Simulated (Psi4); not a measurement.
**CS2 (carbon disulfide): levels of theory compared**

Aim: a comparison of 6 runs (B3LYP/cc-pVTZ, BHLYP/cc-pVTZ, M06-L/cc-pVTZ, PBE0/cc-pVTZ, r2SCAN/cc-pVTZ, revPBE/cc-pVTZ) of CS2 (carbon disulfide). 

The results are computed with Psi4 1.11.

1 further run of the same task is left out (it didn't finish).

## 1. The system as given

CS2: 3 atoms, total charge 0, spin state singlet. As SMILES, `S=C=S`. One bond was lengthened or shortened from a relaxed shape.

Bond lengths: S1–C2 1.781 Å, C2–S3 1.548 Å. Angles: S1–C2–S3 180.0°.

## 2. Energy and gradient at B3LYP/cc-pVTZ (run 1)

The input, cs2.py:

```python
import psi4

psi4.set_memory(1600000000)
psi4.set_num_threads(1)
psi4.core.set_output_file('psi4.out', False)

m = psi4.geometry("""
0 1
S      1.560553    -0.179400     0.838467
C      0.000000     0.000000     0.000000
S     -1.357000     0.156000    -0.729100
units angstrom
symmetry c1
no_reorient
no_com
""")

psi4.set_options({
    'basis': 'cc-pVTZ',
    'puream': True,
    'e_convergence': 1e-09,
    'd_convergence': 1e-08,
    'scf_type': 'pk',
    'dft_radial_points': 99,
    'dft_spherical_points': 590,
})

energy_value, wavefunction = psi4.gradient('B3LYP', return_wfn=True)
psi4.oeprop(wavefunction, 'QUADRUPOLE', 'LOWDIN_CHARGES', 'DIPOLE', title='B3LYP')
print('gradient / Eh bohr^-1')
print(energy_value.np.round(6))
print(f'energy = {wavefunction.energy():.10f} Eh')
```

The run is started by

```bash
python cs2.py
```

psi4.out:

```text
[...]
  Running in c1 symmetry.
[...]
  Nuclear repulsion =  102.034540637971560
[...]
  Multiplicity = 1
[...]
  Nalpha       = 19
  Nbeta        = 19
[...]
    Number of basis functions: 98
[...]
   @RKS iter   1:  -834.43099569747812   -2.85373e-01   4.85182e-03 DIIS/ADIIS
[...]
   @RKS iter  11:  -834.54221365002036   -8.52651e-12   5.75853e-09 DIIS
[...]
    Orbital Energies [Eh]
    ---------------------
    Doubly Occupied:
       1A    -88.948606     2A    -88.926226     3A    -10.328388
       4A     -8.001342     5A     -7.972247     6A     -5.963596
       7A     -5.960441     8A     -5.960441     9A     -5.937558
      10A     -5.930466    11A     -5.930466    12A     -0.854916
      13A     -0.737257    14A     -0.527880    15A     -0.427344
      16A     -0.383254    17A     -0.383254    18A     -0.274571
      19A     -0.274571
[...]
  @RKS Final Energy:  -834.54221365002036
   => Energetics <=
    Nuclear Repulsion Energy =            102.0345406379715598
    One-Electron Energy =               -1353.2139759867375233
    Two-Electron Energy =                 462.2735390084694700
    DFT Exchange-Correlation Energy =     -45.6363173097237791
    Empirical Dispersion Energy =           0.0000000000000000
    VV10 Nonlocal Energy =                  0.0000000000000000
    Total Energy =                       -834.5422136500203578
[...]
  -Total Gradient:
     Atom            X                  Y                   Z
    ------   -----------------  -----------------  -----------------
       1        0.100245740283    -0.011524169059     0.053860878471
       2       -0.094668512985     0.010883007185    -0.050864308049
       3       -0.005577417016     0.000641183688    -0.002996672348
[...]
 Multipole Moments:
 ------------------------------------------------------------------------------------
     Multipole            Electronic (a.u.)      Nuclear  (a.u.)        Total (a.u.)
 ------------------------------------------------------------------------------------
 L = 1.  Multiply by 2.5417464519 to convert [e a0] to [Debye]
 Dipole X            :         -6.6189803            6.1545508           -0.4644296
 Dipole Y            :          0.7609040           -0.7075135            0.0533906
 Dipole Z            :         -3.5563113            3.3067788           -0.2495325
 Magnitude           :                                                    0.5299168
 L = 2.  Multiply by 1.3450342976 to convert [e a0^2] to [Debye ang]
 Quadrupole XX       :       -266.0145559          244.3622335          -21.6523224
 Quadrupole XY       :         27.8525385          -28.0917220           -0.2391835
[...]
```

Standard output:

```text
gradient / Eh bohr^-1
[[ 0.100246 -0.011524  0.053861]
 [-0.094669  0.010883 -0.050864]
 [-0.005577  0.000641 -0.002997]]
energy = -834.5422136500 Eh
```

Wall time 27 s (1 thread of Intel Xeon 6975P-C (Granite Rapids), shared host); peak memory 0.99 GiB.

## 3. Energy and forces at BHLYP/cc-pVTZ (run 2)

The input, calc.dat:

```
memory 1600 mb

molecule {
  0 1
  S      1.560553    -0.179400     0.838467
  C      0.000000     0.000000     0.000000
  S     -1.357000     0.156000    -0.729100
  symmetry c1
  no_reorient
  no_com
}

set {
  basis                cc-pVTZ
  puream               true
  e_convergence        1e-09
  d_convergence        1e-08
  scf_type             pk
  dft_radial_points    99
  dft_spherical_points 590
}

energy_value, wavefunction = gradient('bhhlyp', return_wfn=True)
oeprop(wavefunction, 'MAYER_INDICES', 'LOWDIN_CHARGES', 'QUADRUPOLE', title='BHHLYP')
```

The run is started by

```bash
psi4 -n 1 calc.dat calc.out
```

calc.out:

```text
[...]
  Running in c1 symmetry.
[...]
  Nuclear repulsion =  102.034540637971560
[...]
  Multiplicity = 1
[...]
  Nalpha       = 19
  Nbeta        = 19
[...]
    Number of basis functions: 98
[...]
   @RKS iter   1:  -834.42728406402023   -4.79515e-01   2.98372e-03 ADIIS/DIIS
[...]
   @RKS iter  11:  -834.46812236723349   -2.84217e-12   2.49605e-09 DIIS
[...]
    Orbital Energies [Eh]
    ---------------------
    Doubly Occupied:
       1A    -90.131357     2A    -90.102099     3A    -10.758070
       4A     -8.397772     5A     -8.361756     6A     -6.253988
       7A     -6.251385     8A     -6.251385     9A     -6.219967
      10A     -6.214625    11A     -6.214625    12A     -0.967726
      13A     -0.832657    14A     -0.599744    15A     -0.486717
      16A     -0.439380    17A     -0.439380    18A     -0.315474
      19A     -0.315474
[...]
  @RKS Final Energy:  -834.46812236723349
   => Energetics <=
    Nuclear Repulsion Energy =            102.0345406379715598
    One-Electron Energy =               -1353.1071510737083372
    Two-Electron Energy =                 445.6709382076492716
    DFT Exchange-Correlation Energy =     -29.0664501391459780
    Empirical Dispersion Energy =           0.0000000000000000
    VV10 Nonlocal Energy =                  0.0000000000000000
    Total Energy =                       -834.4681223672336046
[...]
  -Total Gradient:
     Atom            X                  Y                   Z
    ------   -----------------  -----------------  -----------------
       1        0.109733308886    -0.012614852364     0.058958439385
       2       -0.087965866173     0.010112471396    -0.047263058892
       3       -0.021767601919     0.002502399274    -0.011695466025
[...]
 Multipole Moments:
 ------------------------------------------------------------------------------------
     Multipole            Electronic (a.u.)      Nuclear  (a.u.)        Total (a.u.)
 ------------------------------------------------------------------------------------
 L = 1.  Multiply by 2.5417464519 to convert [e a0] to [Debye]
 Dipole X            :         -6.7080355            6.1545508           -0.5534847
 Dipole Y            :          0.7711417           -0.7075135            0.0636283
 Dipole Z            :         -3.6041596            3.3067788           -0.2973808
 Magnitude           :                                                    0.6315293
 L = 2.  Multiply by 1.3450342976 to convert [e a0^2] to [Debye ang]
 Quadrupole XX       :       -266.1387477          244.3622335          -21.7765142
 Quadrupole XY       :         27.8487349          -28.0917220           -0.2429870
[...]
```

Run time: 28 s. Hardware: 1 thread of Intel Xeon 6975P-C (Granite Rapids), shared host; peak memory 0.99 GiB.

Run 3 isn't shown in full; the table further down has it.

## 4. Energy and gradient at PBE0/cc-pVTZ (run 4)

The input, input.inp:

```
memory 1600 mb

molecule {
  S      1.560553    -0.179400     0.838467
  C      0.000000     0.000000     0.000000
  S     -1.357000     0.156000    -0.729100
  symmetry c1
}

set basis cc-pVTZ
set reference rks
set puream true
set e_convergence 1e-09
set d_convergence 1e-08
set scf_type pk
set dft_radial_points 99
set dft_spherical_points 590

e, wfn = gradient('pbe0', return_wfn=True)
oeprop(wfn, 'DIPOLE', 'MULLIKEN_CHARGES', 'WIBERG_LOWDIN_INDICES')
```

The run is started by

```bash
psi4 input.inp input.out -n 1
```

input.out:

```text
[...]
  Running in c1 symmetry.
[...]
  Nuclear repulsion =  102.034540637971560
[...]
  Multiplicity = 1
[...]
  Nalpha       = 19
  Nbeta        = 19
[...]
    Number of basis functions: 98
[...]
   @RKS iter   1:  -834.09858989592897   -3.34303e-01   4.16595e-03 DIIS/ADIIS
[...]
   @RKS iter  11:  -834.17954391481624   -1.33014e-11   5.62364e-09 DIIS
[...]
    Orbital Energies [Eh]
    ---------------------
    Doubly Occupied:
       1A    -89.110766     2A    -89.088243     3A    -10.387583
       4A     -8.069696     5A     -8.040297     6A     -6.005159
       7A     -6.002001     8A     -6.002001     9A     -5.978611
      10A     -5.971743    11A     -5.971743    12A     -0.877063
      13A     -0.755491    14A     -0.541905    15A     -0.438088
      16A     -0.395991    17A     -0.395991    18A     -0.283622
      19A     -0.283622
[...]
  @RKS Final Energy:  -834.17954391481624
   => Energetics <=
    Nuclear Repulsion Energy =            102.0345406379715598
    One-Electron Energy =               -1353.1201376532731047
    Two-Electron Energy =                 459.4286223180467346
    DFT Exchange-Correlation Energy =     -42.5225692175614398
    Empirical Dispersion Energy =           0.0000000000000000
    VV10 Nonlocal Energy =                  0.0000000000000000
    Total Energy =                       -834.1795439148162359
[...]
  -Total Gradient:
     Atom            X                  Y                   Z
    ------   -----------------  -----------------  -----------------
       1        0.000000005951     0.000000006270     0.122808713622
       2       -0.000000015062    -0.000000015868    -0.110972956470
       3        0.000000009110     0.000000009598    -0.011834730632
[...]
 Multipole Moments:
 ------------------------------------------------------------------------------------
     Multipole            Electronic (a.u.)      Nuclear  (a.u.)        Total (a.u.)
 ------------------------------------------------------------------------------------
 L = 1.  Multiply by 2.5417464519 to convert [e a0] to [Debye]
 Dipole X            :          0.0000001            0.0000000            0.0000001
 Dipole Y            :          0.0000001            0.0000000            0.0000001
 Dipole Z            :         -0.5483179            0.0009684           -0.5473494
 Magnitude           :                                                    0.5473494
[...]
  Mulliken Charges: (a.u.)
   Center  Symbol    Alpha    Beta     Spin     Total
       1     S     8.05016  8.05016  0.00000 -0.10032
       2     C     2.98286  2.98286  0.00000  0.03428
       3     S     7.96698  7.96698  0.00000  0.06604
   Total alpha = 19.00000, Total beta = 19.00000, Total charge =  0.00000
  Wiberg Bond Indices using Orthogonal Lowdin Orbitals:
[...]
```

Wall time 29 s (1 thread of Intel Xeon 6975P-C (Granite Rapids), shared host); peak memory 0.99 GiB.

Run 5 isn't shown in full; the table further down has it.

## 5. Energy and gradient at revPBE/cc-pVTZ (run 6)

The input, calc.dat:

```
memory 1600 mb

molecule molecule1 {
  0 1
  S      1.560553    -0.179400     0.838467
  C      0.000000     0.000000     0.000000
  S     -1.357000     0.156000    -0.729100
  symmetry c1
  no_reorient
  no_com
}

set basis cc-pVTZ
set reference rks
set puream true
set e_convergence 1e-09
set d_convergence 1e-08
set scf_type pk
set dft_radial_points 99
set dft_spherical_points 590

result, w = gradient('revpbe', return_wfn=True)
oeprop(w, 'MAYER_INDICES', 'QUADRUPOLE', 'WIBERG_LOWDIN_INDICES', title='REVPBE')
print_variables()
```

The run is started by

```bash
psi4 -i calc.dat -o calc.out -n 1
```

calc.out:

```text
[...]
  Running in c1 symmetry.
[...]
  Nuclear repulsion =  102.034540637971560
[...]
  Multiplicity = 1
[...]
  Nalpha       = 19
  Nbeta        = 19
[...]
    Number of basis functions: 98
[...]
   @RKS iter   1:  -834.16867869392479   -1.17677e-01   6.39522e-03 DIIS/ADIIS
[...]
   @RKS iter  12:  -834.36727657184599   -3.86535e-12   3.97226e-09 DIIS
[...]
    Orbital Energies [Eh]
    ---------------------
    Doubly Occupied:
       1A    -88.150164     2A    -88.132872     3A    -10.039183
       4A     -7.738448     5A     -7.714410     6A     -5.753956
       7A     -5.750357     8A     -5.750357     9A     -5.733473
      10A     -5.725388    11A     -5.725388    12A     -0.777214
      13A     -0.669332    14A     -0.475862    15A     -0.382650
      16A     -0.341163    17A     -0.341163    18A     -0.243413
      19A     -0.243413
[...]
  @RKS Final Energy:  -834.36727657184599
   => Energetics <=
    Nuclear Repulsion Energy =            102.0345406379715598
    One-Electron Energy =               -1353.1842425889312835
    Two-Electron Energy =                 473.2359436166133264
    DFT Exchange-Correlation Energy =     -56.4535182374995159
    Empirical Dispersion Energy =           0.0000000000000000
    VV10 Nonlocal Energy =                  0.0000000000000000
    Total Energy =                       -834.3672765718459914
[...]
  -Total Gradient:
     Atom            X                  Y                   Z
    ------   -----------------  -----------------  -----------------
       1        0.094482259262    -0.010861603866     0.050764226780
       2       -0.102868310459     0.011825653389    -0.055269959879
       3        0.008387252988    -0.000964187677     0.004506378812
[...]
 Multipole Moments:
 ------------------------------------------------------------------------------------
     Multipole            Electronic (a.u.)      Nuclear  (a.u.)        Total (a.u.)
 ------------------------------------------------------------------------------------
 L = 1.  Multiply by 2.5417464519 to convert [e a0] to [Debye]
 Dipole X            :         -6.5614555            6.1545508           -0.4069048
 Dipole Y            :          0.7542910           -0.7075135            0.0467776
 Dipole Z            :         -3.5254040            3.3067788           -0.2186251
 Magnitude           :                                                    0.4642807
 L = 2.  Multiply by 1.3450342976 to convert [e a0^2] to [Debye ang]
 Quadrupole XX       :       -265.7973372          244.3622335          -21.4351037
 Quadrupole XY       :         27.8522454          -28.0917220           -0.2394766
[...]
```

Run time: 26 s. Hardware: 1 thread of Intel Xeon 6975P-C (Granite Rapids), shared host; peak memory 0.99 GiB.

## 6. The series

| run | level | energy (Eh) | dipole moment (D) | HOMO energy (eV) | LUMO energy (eV) | wall time |
| --- | --- | --- | --- | --- | --- | --- |
| 1 | B3LYP/cc-pVTZ | -834.542214 | 1.35 | -7.47 | -2.67 | 27 s |
| 2 | BHLYP/cc-pVTZ | -834.468122 | 1.61 | -8.58 | -1.58 | 28 s |
| 3 | M06-L/cc-pVTZ | -834.499581 | 1.31 | -6.85 | -3.10 | 35 s |
| 4 | PBE0/cc-pVTZ | -834.179544 | 1.39 | -7.72 | -2.51 | 29 s |
| 5 | r2SCAN/cc-pVTZ | -834.435503 | 1.26 | -6.93 | -3.19 | 33 s |
| 6 | revPBE/cc-pVTZ | -834.367277 | 1.18 | -6.62 | -3.20 | 26 s |

## 7. Summary of results

```
                       quantity          value
            run 6: total energy  -834.36728 Eh
           run 6: dipole moment         1.18 D
             run 6: HOMO energy       -6.62 eV
             run 6: LUMO energy       -3.20 eV
           run 6: HOMO–LUMO gap        3.43 eV
run 6: largest force on an atom     6.036 eV/Å
```

**Reading.** The dipole moment (its size) runs from 1.18 D (revPBE/cc-pVTZ) to 1.61 D (BHLYP/cc-pVTZ). The HOMO–LUMO gap runs from 3.43 eV (revPBE/cc-pVTZ) to 7.01 eV (BHLYP/cc-pVTZ). Totals of different functionals can't be ranked against each other. All runs together took 3 min, the longest 35 s.
